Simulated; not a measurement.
Ideal-gas functions of `O[SiH2]F` at 600 K and 1 bar, from a frequency run at PBE0-D4/def2-TZVP.

Molar mass 66.11 g/mol, point group C1 (symmetry number 1), electronic degeneracy 1, moments of inertia 20.927, 67.833, 81.459 u Å². Harmonic wavenumbers (cm⁻¹, unscaled): 242, 334, 646, 759, 833, 874, 916, 968, 987, 2243, 2289, 3929.

Use S(trans) = R[1.5 ln M + 2.5 ln T − 1.1517]; rotational temperatures θ = 24.2544 K / I; S(rot) = R[ln(√π/σ · √(T³/θAθBθC)) + 1.5]; for each mode x = 1.438777 ν̃/T, S = R[x/(eˣ − 1) − ln(1 − e⁻ˣ)] and H = RT x/(eˣ − 1); 1 cm⁻¹ = 0.0119627 kJ/mol; R = 8.31446 J/(mol·K).

By hand: the entropy, in J/(mol·K).

Translation 175.7. Rotation: θ = 1.159, 0.3576, 0.2977 K, giving 105.7. Vibration, mode by mode: 12.95, 10.38, 5.46, 4.40, 3.82, 3.53, 3.26, 2.96, 2.86, 0.25, 0.22, 0.01, in all 50.1. Electronic 0.0. Sum 331.5 J/(mol·K).

By hand: H − E and G − E in kJ/mol, counted from the electronic energy.

Zero-point energy ½ × 15020 × 0.0119627 = 89.8; thermal vibration 17.9; translation, rotation and pV give 4 RT = 20.0. H − E = 127.7 kJ/mol, and G − E = 127.7 − 600 × 331.5/1000 = -71.2 kJ/mol.

Vibration gives 15 % of the entropy. The sum counts one conformer and one mirror image; others add a mixing term.

Wall times of runs on this molecule (6 atoms): PBE0-D4/def2-TZVP relaxation, 12 s; PBE0-D4/def2-TZVP vibrational analysis, 38 s. They ran on 2 threads (processor not recorded). The program was a development build.
